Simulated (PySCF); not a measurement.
# B2PLYP/STO-6G run of HNO (nitroxyl)

What is the energy change on altering one bond length of HNO (nitroxyl) at B2PLYP/STO-6G? 

The results are computed with PySCF 2.14.0.

10 further runs of the same task are left out: 1 that didn't finish, 9 set aside as unsound or not needed.

## 1. The structure to begin with

HNO: 3 atoms, total charge 0, spin state singlet. SMILES: `N=O`. Geometry: relaxed at PBE0-D4/def2-TZVP.

Bond lengths: N1–O2 1.190 Å, N1–H3 1.063 Å. Angles: O2–N1–H3 108.9°.

## 2. The energy at B2PLYP/STO-6G

The input, input.xyz:

```xyz
3
HNO
N     -0.283700     0.312790    -0.117160
O      0.755300     0.397200     0.456500
H     -0.471600    -0.709980    -0.339350
```

The input, job.py:

```python
# nitroxyl
from pyscf import gto, dft, mp

mol = gto.M(
    atom='input.xyz',
    basis='sto-6g',
    spin=0,
    verbose=3,
    max_memory=1860,
)

mf = dft.RKS(mol, xc='0.53*HF + 0.47*B88, 0.73*LYP')
mf.grids.level = 5
mf.conv_tol = 1e-10
mf.kernel()
if not mf.converged:
    mf = mf.newton().run(mf.mo_coeff, mf.mo_occ)

pt = mp.MP2(mf, frozen=2).run()
e_tot = mf.e_tot + 0.27 * pt.e_corr
print('PT2 part  %.8f' % (0.27 * pt.e_corr))
print(f'total energy: {e_tot:.8f} hartree')
```

Run with:

```console
OMP_NUM_THREADS=1 python job.py
```

Log:

```text
converged SCF energy = -129.72312377864
E(RMP2) = -129.882162994156  E_corr = -0.159039215516608
E(SCS-RMP2) = -129.888428499814  E_corr = -0.165304721174332
PT2 part  -0.04294059
total energy: -129.76606437 hartree
```

Wall time 1.8 s (1 thread of Arm Neoverse V1, shared host); peak memory 0.16 GiB.

## 3. The distorted shape

The input, calc.py:

```python
from pyscf import gto, dft, mp

mol = gto.M(
    atom=[
    ('N', (-0.058218, 1.540123, 0.149470)),
    ('O', (0.980782, 1.624533, 0.723130)),
    ('H', (-0.471600, -0.709980, -0.339350)),
],
    verbose=3,
    spin=0,
    charge=0,
    max_memory=1860,
    basis='sto-6g',
)

mf = dft.RKS(mol)
mf.xc = '0.53*HF + 0.47*B88, 0.73*LYP'
mf.conv_tol = 1e-10
mf.grids.level = 5
mf.kernel()
if not mf.converged:
    mf = mf.newton().run(mf.mo_coeff, mf.mo_occ)

pt = mp.MP2(mf, frozen=2).run()
e_final = mf.e_tot + 0.27 * pt.e_corr
print('PT2 part  %.8f' % (0.27 * pt.e_corr))
print(f'total energy: {e_final:.8f} hartree')
```

Run with:

```console
OMP_NUM_THREADS=1 python calc.py
```

Log:

```text
converged SCF energy = -129.54800302643
E(RMP2) = -129.916939837357  E_corr = -0.36893681092749
E(SCS-RMP2) = -129.943645784367  E_corr = -0.395642757937445
PT2 part  -0.09961294
total energy: -129.64761597 hartree
```

Wall time 2 s (1 thread of Arm Neoverse V1, shared host); peak memory 0.16 GiB.

## 4. Summary of results

At B2PLYP/STO-6G, 2 core orbitals frozen:

```
                                                         quantity          value
                                        first shape: total energy  -129.76606 Eh
                            first shape: dipole moment (SCF part)         1.39 D
                   first shape: HOMO energy (SCF part's orbitals)       -5.98 eV
                   first shape: LUMO energy (SCF part's orbitals)        2.49 eV
                 first shape: HOMO–LUMO gap (SCF part's orbitals)        8.47 eV
                                    distorted shape: total energy  -129.64762 Eh
                        distorted shape: dipole moment (SCF part)         1.02 D
               distorted shape: HOMO energy (SCF part's orbitals)       -4.23 eV
               distorted shape: LUMO energy (SCF part's orbitals)        0.50 eV
             distorted shape: HOMO–LUMO gap (SCF part's orbitals)        4.73 eV
energy change with the N1–H3 bond stretched from 1.063 to 2.339 Å       3.223 eV
```

**Reading.** With the N1–H3 bond stretched from 1.063 to 2.339 Å the energy rises by 3.22 eV (311 kJ/mol). The first shape isn't relaxed at this level, so the change isn't measured from a minimum. A restricted reference can't describe the breaking bond well at this length. The minimal basis adds a large error of its own. Mulliken charges (distorted shape) run from -0.09 on H3 to +0.10 on N1; they depend strongly on the basis.
